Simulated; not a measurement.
The input, for the program:

```yaml
crystal:
  periodic: [false, false, false]
  atoms:
    - {symbol: Si, position_ang: [0.000000, 0.000000, 0.000000]}
    - {symbol: P, position_ang: [0.000000, 0.000000, 3.127000]}
basis:
  gaussian: {orbitals: cc-pVDZ}
total_charge: 1
magnetization: {spin_polarized: true, initial_magnetization: 0}
hamiltonian: {xc: {name: PBE}}
output: {orbitals: {seedname: orbitals}}
```

```sh
$ dft run in.yaml --threads 1 --pin off --events-out ev --progress --plain --max-ram 3968MiB --backend cpu
```

Output:

```
377 factors; integrals over basis functions are off by at most 9.5e-4 eV
mean field evaluation 1: about -17136.5484 eV, gradient 2.3e1 eV
mean field evaluation 2: about -16993.9341 eV, gradient 8.0e1 eV
mean field evaluation 4: about -17142.6416 eV, gradient 9.7e0 eV
mean field evaluation 8: about -17143.7581 eV, gradient 6.0e0 eV
mean field evaluation 16: about -17144.1138 eV, gradient 2.7e-5 eV
mean field evaluation 32: about -17144.2418 eV, gradient 1.0e0 eV
mean field evaluation 64: about -17144.6513 eV, gradient 4.8e0 eV
mean field evaluation 96: about -17144.6513 eV, gradient 4.8e0 eV
mean field evaluation 128: about -17136.3221 eV, gradient 2.5e1 eV
mean field evaluation 160: about -17142.8336 eV, gradient 4.5e0 eV
mean field evaluation 192: about -17144.3951 eV, gradient 2.1e-1 eV
mean field evaluation 224: about -17144.8675 eV, gradient 5.3e-1 eV
mean field -17144.91436772 eV, -630.0639817734 hartree, gradient 4.7e-6 eV, S^2 1.006151; 16 other end points of the search recorded, 0 dependent functions left out
reference -17144.91439665 eV, -630.0639828363 hartree; 14, 14 occupied and 22, 22 virtual orbitals, 377 factors
Total energy: -17144.91439665 eV, -630.0639828363 hartree
```

Ran on 1 thread of AMD EPYC 7R13, shared host: 5.5 s wall, 0.16 GiB peak host memory.
